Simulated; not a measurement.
Input (B3LYP-D3(BJ)/def2-TZVP):

Input:
```yaml
crystal:
  periodic: [false, false, false]
  atoms:
    - {symbol: O, position_ang: [0.02621816, -0.00039045, 1.86243549]}
    - {symbol: C, position_ang: [0.01172284, -0.00177748, 0.65907674]}
    - {symbol: C, position_ang: [0.00035017, 1.26610461, -0.15985328]}
    - {symbol: C, position_ang: [0.00545829, -1.27006380, -0.15816274]}
    - {symbol: H, position_ang: [0.00204073, 2.13466877, 0.49291129]}
    - {symbol: H, position_ang: [-0.00347763, -2.13816771, 0.49488819]}
    - {symbol: H, position_ang: [-0.88397508, 1.28864856, -0.79243049]}
    - {symbol: H, position_ang: [0.87616256, 1.29554834, -0.80441477]}
    - {symbol: H, position_ang: [0.88933812, -1.30305232, -0.79140457]}
    - {symbol: H, position_ang: [-0.87068548, -1.29119975, -0.80233542]}
basis:
  gaussian:
    orbitals: def2-TZVP
hamiltonian:
  xc: b3lyp
  dispersion: d3bj
relax: {f_tol: 0.002, max_steps: 150}
```

End of the output:

```
the calculation of the forces begins
reference -5258.28025393 eV, -193.2382351415 hartree; 16, 16 occupied and 144, 144 virtual orbitals, 955 factors
relax step   6: F+E_penalty+E_count = -5258.54995292 eV  Δ(F+E_penalty+E_count) = -8.590e-6 eV  max|allowed force component| = 7.124e-4 eV/Å  Δτ_max = 0.0040 Å  (32 SCF iters, accepted)
these checks for a lower state are left out or cut short: starts, cluster_reference, orbital_swaps, neighbouring_geometries, increment
integrals: 0.06 GiB planned
955 factors; their error is unknown
mean field: 0.64 GiB planned
mean field -5258.28001150 eV, -193.2382262324 hartree, gradient 1.1e-5 eV, S^2 0.000000; 0 other end points of the search recorded, 0 dependent functions left out
the calculation of the forces begins
reference -5258.28025663 eV, -193.2382352409 hartree; 16, 16 occupied and 144, 144 virtual orbitals, 955 factors
relax step   7: F+E_penalty+E_count = -5258.54995479 eV  Δ(F+E_penalty+E_count) = -1.863e-6 eV  max|allowed force component| = 6.585e-4 eV/Å  Δτ_max = 0.0029 Å  (32 SCF iters, accepted)
integrals: 0.06 GiB planned
955 factors; their error is unknown
mean field: 0.64 GiB planned
mean field evaluation 64: about -5258.2800 eV, gradient 6.9e-3 eV
mean field -5258.28001150 eV, -193.2382262324 hartree, gradient 1.1e-5 eV, S^2 0.000000; 1 other end points of the search recorded, 0 dependent functions left out
the calculation of the forces begins
reference -5258.28025663 eV, -193.2382352409 hartree; 16, 16 occupied and 144, 144 virtual orbitals, 955 factors
Total energy: -5258.55019992 eV, -193.2481554739 hartree
Atom 0 at     0.013992    -0.000871     1.851586 Å, force    -0.000252     0.000014     0.000658 eV/Å
Atom 1 at     0.008265    -0.001586     0.642843 Å, force     0.000620    -0.000046    -0.000466 eV/Å
Atom 2 at     0.002154     1.283657    -0.155124 Å, force    -0.000162     0.000563    -0.000290 eV/Å
Atom 3 at     0.007001    -1.287776    -0.153622 Å, force    -0.000147    -0.000524    -0.000229 eV/Å
Atom 4 at     0.010023     2.139620     0.515381 Å, force     0.000019    -0.000063     0.000001 eV/Å
Atom 5 at     0.005151    -2.142937     0.517949 Å, force     0.000030     0.000049    -0.000016 eV/Å
Atom 6 at    -0.882442     1.324543    -0.795855 Å, force    -0.000057    -0.000100     0.000053 eV/Å
Atom 7 at     0.872738     1.322411    -0.814812 Å, force     0.000022    -0.000096     0.000125 eV/Å
Atom 8 at     0.885778    -1.329489    -0.802266 Å, force    -0.000016     0.000104     0.000095 eV/Å
Atom 9 at    -0.869506    -1.327254    -0.805370 Å, force    -0.000056     0.000098     0.000068 eV/Å
Dipole moment:    -0.002919    -0.000368    -0.623616 e Å
```
